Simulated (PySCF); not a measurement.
Identify the unknown among the candidates.

All candidates are C4H7S (charge -1).

* Rotational structure: rotational constants A, B, C: 7.244, 2.461, 2.065 GHz [PBE0-D3(BJ)/def2-SVP]
* 1H NMR: chemical shifts (computed TMS as zero) by class: 4.36 (1 H), 3.79 (1 H), 3.26 (2 H), 2.23 (3 H) ppm [GIAO PBE0/pcSseg-1]
* NMR, other nuclei: isotropic shieldings of nuclei other than C and H, by class: 581 (1 S) ppm [GIAO PBE0/pcSseg-1]
* 13C NMR: chemical shifts (computed TMS as zero) by class: 173.6 (1 C), 97.4 (1 C), 48.8 (1 C), 25.0 (1 C) ppm [GIAO PBE0/pcSseg-1]

The electronic properties come from PySCF, for the isolated species, density fitting. Levels stand in brackets. Geometry: PBE0-D3(BJ)/def2-SVP, one conformer, isolated ion. The geometry's basis has no diffuse functions, a weakness for an anion. The HOMO energy is positive, so at this level the finite basis confines the outermost electrons. No diffuse functions stand in pcSseg-1, which bears on an anion's orbital energies. NMR values are class means; diastereotopic atoms form classes of their own.

Question: Which candidate is it?
A. `CC/C=C\[S-]`
B. `C=C(C)C[S-]`
C. `C/C=C\C[S-]`

Answer: B. It is `C=C(C)C[S-]`. Numbering: `[CH2:1]=[C:2]([CH3:3])[CH2:4][S-:5]`. 4 carbons fall into 4 classes; from least to most shielded: fully substituted alkene carbon [C2] (173.6 ppm), terminal =CH2 carbon [C1] (97.4 ppm), sp3 carbon bound to sulfur [C4] (48.8 ppm), allylic carbon [C3] (25.0 ppm). Hydrogen classes from least to most shielded: 1 H on a terminal =CH2 carbon, C1 (4.36 ppm), 1 H on a terminal =CH2 carbon, C1 (3.79 ppm), 2 H on an sp3 carbon bound to sulfur, C4 (3.26 ppm), 3 H on an allylic carbon, C3 (2.23 ppm, a mean of values up to 4.6 ppm apart in this geometry). The other shieldings belong to: 581 ppm, thiolate sulfur [S5]. The optimised geometry has point group C1 and is an asymmetric top.

The others, at the same levels:
- `C/C=C\C[S-]` fails: its computed 13C shifts are 153.0 (1 C), 103.4 (1 C), 34.5 (1 C), 15.1 (1 C) ppm, 1H shifts are 5.74 (1 H), 3.88 (1 H), 3.08 (2 H), 1.51 (3 H) ppm and rotational constant A is 10.130 GHz (against 7.244 GHz).
- `CC/C=C\[S-]` fails: its computed 13C shifts are 166.9 (1 C), 115.2 (1 C), 25.0 (1 C), 14.8 (1 C) ppm and 1H shifts are 7.37 (1 H), 4.80 (1 H), 2.23 (2 H), 0.93 (3 H) ppm.

Each candidate is one conformer, not necessarily the lowest. The conformers computed, where there is a choice (atom-mapped SMILES and torsion angles):
- `[CH2:1]=[C:2]([CH3:3])[CH2:4][S-:5]`: C1–C2–C4–S5 -120°
- `[CH3:1]/[CH:2]=[CH:3]\[CH2:4][S-:5]`: C2–C3–C4–S5 -115°
- `[CH3:1][CH2:2]/[CH:3]=[CH:4]\[S-:5]`: C1–C2–C3–C4 -78°

Wall-clock times with 12 atoms in the input: PBE0/pcSseg-1 NMR shielding (2 runs), 9 to 11 s each; PBE0-D3(BJ)/def2-SVP geometry optimisation (2 runs), 25 to 35 s each. They ran on one thread (processor not recorded). This isn't a like-for-like benchmark.
